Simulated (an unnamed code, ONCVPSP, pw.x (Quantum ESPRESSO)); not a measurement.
## radium: does the ONCV potential hold in the solid?

ONCVPSP 4.0.1 input, shortened (lines: element, Z, core and valence counts, functional; n l f; lmax; l rc ep ncon nbas qcut; lloc lpopt rc5 dvloc0; l nproj debl; icmod fcfact rcfact), PBE, scalar-relativistic:

```
  Ra 88.00   14    2        4      upf
    1    0    2.00
    2    0    2.00
    2    1    6.00
    3    0    2.00
    3    1    6.00
    3    2   10.00
    4    0    2.00
    4    1    6.00
    4    2   10.00
    4    3   14.00
    5    0    2.00
    5    1    6.00
    5    2   10.00
    6    0    2.00
    6    1    6.00
    7    0    2.00
    2
    0    4.00    0.00    4    7    1.50
    1    3.00    0.00    3    6    2.70
    2    3.20    0.14    3    7    2.80
    4    4    1.95    4.00
    0    2    3.20
    1    2    0.70
    2    2    2.90
    0    0.00    0.00
```

In the d channel the program set the typed energies aside and used 0.050, 2.950 Ha.

Crystal test: fcc Ra in pw.x 7.5, no spin, 9³ k-points, Fermi–Dirac smearing 0.01 Ry, cutoffs 35/140 Ry. The reference is all-electron LAPW (unnamed code) with the same functional, mesh and smearing; V0 and B0 come from Birch–Murnaghan fits to the pressures at five volumes. Errors are pseudo minus all-electron; Δ is the rms difference of the E(V) curves that follow from these fits, minima aligned, over ±6 % about the mean V0. Mesh and smearing are coarse, so the numbers serve the comparison and aren't converged zero-temperature values; the lattice is a test structure that the element need not adopt.

The all-electron pressure does not pass through zero within these volumes, so pressures are compared.

Problem. How far does the potential miss the all-electron equation of state?

Solution. mean pressure error (GPa): +0.02.

```
V (Å³/atom)  P all-electron (GPa)  P pseudo (GPa)
     64.820                  0.85            0.88
     66.526                  0.60            0.63
     68.232                  0.38            0.41
     69.938                  0.19            0.20
     71.644                  0.01            0.02
```

Problem. At the middle volume, how do free energy and pressure move when the wave cutoff is lowered (ecutrho kept at four times it)?

Solution.

```csv
cutoff (Ry),shift of F (meV/atom),shift of P (GPa)
16,+6.8,+0.00
21,+2.5,-0.03
28,+0.3,+0.00
```

Input at the middle volume:

```
&control
  calculation='scf', prefix='x', pseudo_dir='./', outdir='./tmp', tstress=.true., disk_io='none'
/
&system
  ibrav=0, nat=1, ntyp=1, ecutwfc=35, ecutrho=140, nbnd=11,
  occupations='smearing', smearing='fd', degauss=0.01
/
&electrons
  conv_thr=1e-09, mixing_beta=0.4, electron_maxstep=70
/
ATOMIC_SPECIES
Ra 1.0 Ra.UPF
CELL_PARAMETERS angstrom
  0.00000000 3.24329188 3.24329188
  3.24329188 0.00000000 3.24329188
  3.24329188 3.24329188 0.00000000
ATOMIC_POSITIONS crystal
Ra 0.0000 0.0000 0.0000
K_POINTS automatic
9 9 9 0 0 0
```

```bash
pw.x < Ra.scf.in > Ra.scf.out
```

Lines of the output:

```
Message from routine setup:
     using ibrav=0 with symmetry is DISCOURAGED, use correct ibrav instead
     lattice parameter (alat)  =       8.6676  a.u.
     unit-cell volume          =     460.4524 (a.u.)^3
     number of electrons       =         8.00
     number of Kohn-Sham states=           11
     kinetic-energy cutoff     =      35.0000  Ry
     charge density cutoff     =     140.0000  Ry
     scf convergence threshold =      1.0E-09
     Exchange-correlation= PBE
     number of k points=    35  Fermi-Dirac smearing, width (Ry)=  0.0100
     iteration #  1     ecut=    35.00 Ry     beta= 0.40
     c_bands:  1 eigenvalues not converged
     c_bands:  1 eigenvalues not converged
     total energy              =     -28.49145652 Ry
     estimated scf accuracy    <       0.00062848 Ry
     iteration #  2     ecut=    35.00 Ry     beta= 0.40
     total energy              =     -28.49148879 Ry
     estimated scf accuracy    <       0.00017084 Ry
     iteration #  3     ecut=    35.00 Ry     beta= 0.40
     total energy              =     -28.49151017 Ry
     estimated scf accuracy    <       0.00000783 Ry
     iteration #  4     ecut=    35.00 Ry     beta= 0.40
     total energy              =     -28.49151100 Ry
     estimated scf accuracy    <       0.00000014 Ry
     iteration #  5     ecut=    35.00 Ry     beta= 0.40
     total energy              =     -28.49151104 Ry
     estimated scf accuracy    <       0.00000006 Ry
     iteration #  6     ecut=    35.00 Ry     beta= 0.40
     the Fermi energy is     5.4436 ev
!    total energy              =     -28.49151104 Ry
     estimated scf accuracy    <          6.6E-10 Ry
     smearing contrib. (-TS)   =      -0.00587003 Ry
     The total energy is F=E-TS. E is the sum of the following terms:
     one-electron contribution =      -3.21831245 Ry
     hartree contribution      =       3.45705249 Ry
     xc contribution           =      -4.78618869 Ry
     ewald contribution        =     -23.93819237 Ry
     convergence has been achieved in   6 iterations
          total   stress  (Ry/bohr**3)                   (kbar)     P=        4.08
     Message from routine punch:
     Nothing written, as per user request (disk_io='none')
```

The run at the middle volume (35 k-points, 6 iterations) took about 6.9 s on one core of a shared host (Intel(R) Xeon(R) Platinum 8488C, 192 threads, 744 GiB, load 116).
